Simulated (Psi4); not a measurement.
# [HSO3]− (SMILES O=[SH](=O)[O-]): B2PLYP/aug-cc-pVDZ (density fitting, density fitting for correlation, sweep point 7)

Aim: the vertical ionisation energy of [HSO3]− at B2PLYP/aug-cc-pVDZ (density fitting, density fitting for correlation, sweep point 7), from 2 runs. The job is set up through a Python script.

The results are computed with Psi4 1.11.

4 further runs of the same task are left out: 4 set aside as unsound or not needed.

## 1. Starting point

The species is [HSO3]− (5 atoms), meant as a singlet with charge -1. SMILES: `O=[SH](=O)[O-]`. The coordinates come from a GFN2-xTB relaxation.

Bond lengths: O1–S2 1.457 Å, S2–O3 1.457 Å, S2–O4 1.456 Å, S2–H5 1.447 Å. Angles: O1–S2–O3 115.1°, O1–S2–O4 115.2°, O3–S2–O4 115.2°, O1–S2–H5 102.9°, O3–S2–H5 102.9°, O4–S2–H5 102.9°.

## 2. A single-point energy at B2PLYP/aug-cc-pVDZ (density fitting, density fitting for correlation, sweep point 7)

File ho3s.py:

```python
import psi4

psi4.set_memory(1600000000)
psi4.set_num_threads(1)
psi4.core.set_output_file('ho3s.out', False)

molecule = psi4.geometry("""
-1 1
O     -0.58976463    -0.48679345     2.69098890
S     -0.11393159    -0.13624925     0.00243775
O      1.32086187    -2.15360748    -1.20186582
O     -2.25021028     0.81014449    -1.45110179
H      1.63302573     1.96650570    -0.04045904
units au
symmetry c1
""")

psi4.set_options({
    'puream': True,
    'scf_type': 'df',
    'num_frozen_docc': 8,
    'dft_radial_points': 150,
    'dft_spherical_points': 974,
})

e_tot, wfn = psi4.energy('b2plyp/aug-cc-pVDZ', return_wfn=True)
print('E =', round(e_tot, 9))
```

Command:

```console
$ python ho3s.py
```

ho3s.out:

```text
[...]
  Running in c1 symmetry.
[...]
  Nuclear repulsion =  192.274096758542356
[...]
  Multiplicity = 1
[...]
  Nalpha       = 21
  Nbeta        = 21
[...]
    Number of basis functions: 105
[...]
   @DF-RKS iter   1:  -623.59914279387897    3.82377e-01   8.93253e-03 DIIS/ADIIS
[...]
   @DF-RKS iter   9:  -623.93607285643191   -1.46216e-08   1.20044e-07 DIIS
[...]
    Orbital Energies [Eh]
    ---------------------
    Doubly Occupied:
       1A    -90.221118     2A    -19.527212     3A    -19.527038
       4A    -19.527029     5A     -8.380661     6A     -6.228641
       7A     -6.228635     8A     -6.227692     9A     -1.085978
      10A     -0.941767    11A     -0.941375    12A     -0.518897
      13A     -0.405185    14A     -0.351941    15A     -0.351906
      16A     -0.226571    17A     -0.226528    18A     -0.190750
      19A     -0.190524    20A     -0.164495    21A     -0.143255
[...]
  @DF-RKS Final Energy:  -623.93607285643191
   => Energetics <=
    Nuclear Repulsion Energy =            192.2740967585423562
    One-Electron Energy =               -1251.3407818127943756
    Two-Electron Energy =                 460.0734785958915722
    DFT Exchange-Correlation Energy =     -24.9428663980714909
    Empirical Dispersion Energy =           0.0000000000000000
    VV10 Nonlocal Energy =                  0.0000000000000000
    Total Energy =                       -623.9360728564319061
[...]
 Multipole Moments:
 ------------------------------------------------------------------------------------
     Multipole            Electronic (a.u.)      Nuclear  (a.u.)        Total (a.u.)
 ------------------------------------------------------------------------------------
 L = 1.  Multiply by 2.5417464519 to convert [e a0] to [Debye]
 Dipole X            :         -0.5708870            0.9727971            0.4019101
 Dipole Y            :         -0.6840075            1.1713635            0.4873560
 Dipole Z            :          0.0128746           -0.0240666           -0.0111920
 Magnitude           :                                                    0.6318013
[...]
```

Standard output:

```text
E = -624.191904258
```

It took 22 s on 1 thread of Intel Xeon Platinum 8559C (Emerald Rapids), shared host; peak memory 1.3 GiB.

## 3. Doublet neutral HSO3

File ho3s.py:

```python
import psi4

psi4.set_memory('1600 MB')
psi4.set_num_threads(1)
psi4.core.set_output_file('run.log', False)

geom = psi4.geometry("""
0 2
O     -0.58976463    -0.48679345     2.69098890
S     -0.11393159    -0.13624925     0.00243775
O      1.32086187    -2.15360748    -1.20186582
O     -2.25021028     0.81014449    -1.45110179
H      1.63302573     1.96650570    -0.04045904
units bohr
symmetry c1
""")

options = {'basis': 'aug-cc-pVDZ', 'reference': 'uks', 'puream': True, 'scf_type': 'df', 'num_frozen_docc': 8, 'dft_radial_points': 150, 'dft_spherical_points': 974, 'maxiter': 150}
psi4.set_options(options)

E = psi4.energy('B2PLYP', molecule=geom)
print(f'total energy {E:.8f} hartree = {E * 27.211386:.5f} eV')
```

Command:

```console
$ python ho3s.py
```

run.log:

```text
[...]
  Running in c1 symmetry.
[...]
  Nuclear repulsion =  192.274096758542356
[...]
  Multiplicity = 2
[...]
  Nalpha       = 21
  Nbeta        = 20
[...]
    Number of basis functions: 105
[...]
   @DF-UKS iter   1:  -623.44199458158050    5.39525e-01   8.05035e-03 DIIS/ADIIS
[...]
   @DF-UKS iter  18:  -623.73170377779400    5.34177e-07   8.67733e-07 DIIS
[...]
   @S^2 Observed:                7.735926111E-01
[...]
    Orbital Energies [Eh]
    ---------------------
    Alpha Occupied:
       1A    -90.486093     2A    -19.816203     3A    -19.815527
       4A    -19.815431     5A     -8.650622     6A     -6.497693
       7A     -6.497662     8A     -6.497649     9A     -1.367350
      10A     -1.226021    11A     -1.225283    12A     -0.817040
      13A     -0.684459    14A     -0.622364    15A     -0.622173
      16A     -0.503592    17A     -0.503412    18A     -0.475643
      19A     -0.468962    20A     -0.468532    21A     -0.414722
    Alpha Virtual:
      22A     -0.018920    23A      0.038554    24A      0.050965
      25A      0.050986    26A      0.073315    27A      0.123463
[...]
  @DF-UKS Final Energy:  -623.73170377779400
   => Energetics <=
    Nuclear Repulsion Energy =            192.2740967585423562
    One-Electron Energy =               -1240.1337657055210002
    Two-Electron Energy =                 448.9007261248765985
    DFT Exchange-Correlation Energy =     -24.7727609556918260
    Empirical Dispersion Energy =           0.0000000000000000
    VV10 Nonlocal Energy =                  0.0000000000000000
    Total Energy =                       -623.7317037777938822
[...]
 Multipole Moments:
 ------------------------------------------------------------------------------------
     Multipole            Electronic (a.u.)      Nuclear  (a.u.)        Total (a.u.)
 ------------------------------------------------------------------------------------
 L = 1.  Multiply by 2.5417464519 to convert [e a0] to [Debye]
 Dipole X            :         -0.2913511            0.9727971            0.6814459
 Dipole Y            :         -0.3444485            1.1713635            0.8269150
 Dipole Z            :          0.0050696           -0.0240666           -0.0189970
 Magnitude           :                                                    1.0716892
[...]
```

The script printed:

```text
total energy -623.99205381 hartree = -16979.68864 eV
```

Run time: 58 s. Hardware: 1 thread of Intel Xeon Platinum 8559C (Emerald Rapids), shared host; peak memory 1.3 GiB.

## 4. Outcome

At B2PLYP/aug-cc-pVDZ (density fitting, density fitting for correlation, sweep point 7), 8 core orbitals frozen:

| quantity | value |
| --- | --- |
| singlet [HSO3]−: total energy | -624.19190 Eh |
| singlet [HSO3]−: HOMO energy (SCF part's orbitals) | -3.90 eV |
| singlet [HSO3]−: LUMO energy (SCF part's orbitals) | 3.77 eV |
| singlet [HSO3]−: HOMO–LUMO gap (to an unbound level, set by the basis) | 7.67 eV |
| doublet neutral HSO3: total energy | -623.99205 Eh |
| doublet neutral HSO3: HOMO energy (SCF part's orbitals) (highest over α and β) | -11.03 eV |
| doublet neutral HSO3: LUMO energy (SCF part's orbitals) (lowest over α and β) | -6.67 eV |
| doublet neutral HSO3: ⟨S²⟩ | 0.774 |
| vertical detachment energy (to the doublet neutral) | 5.438 eV |

**Reading.** Removing an electron at fixed nuclei costs 5.44 eV (525 kJ/mol). −ε(HOMO) before ionisation, 3.90 eV, is 1.54 eV below this ionisation energy.
